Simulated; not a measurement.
Spin states of AlH ([AlH]). Each multiplicity (1, 3) was relaxed separately, from its own r2SCANh/def2-TZVP geometry; that of the singlet:

```xyz
2

Al     0.8294    -0.0095    -0.0068
H     -0.8294     0.0095     0.0068
```

Charge 0. Energies are electronic, without zero-point terms. Runs at multiplicity 5 are not shown (unconverged, doubtful or too high), so this orders the listed states alone. The multiplicity alone is fixed; the spatial state is the one that the search reached.

**Question.** What spin state does frozen-core CCSD(T)/def2-TZVP (restricted for the singlet, unrestricted otherwise) prefer here?

**Answer.** Singlet < triplet. The singlet lies lowest; the triplet follows 42.9 kcal/mol above it.

```json
[
 {"state": "singlet", "ΔE (kcal/mol)": "0.0", "<S²> of the reference": "0.00", "point group": "C∞v", "bonding": "same bonds", "Hessian": "minimum"},
 {"state": "triplet", "ΔE (kcal/mol)": "42.9", "<S²> of the reference": "2.01", "point group": "C∞v", "bonding": "same bonds", "Hessian": "minimum"}
]
```

- singlet: Bond lengths (Å): Al1–H2 1.648.
- triplet: Distances (Å): Al1–H2 1.601.

singlet: The log notes that the restricted HF determinant, a minimum among restricted ones, is lowered by spin polarisation, as is common in HF with low-lying triplets, stretched bonds or diradicals.
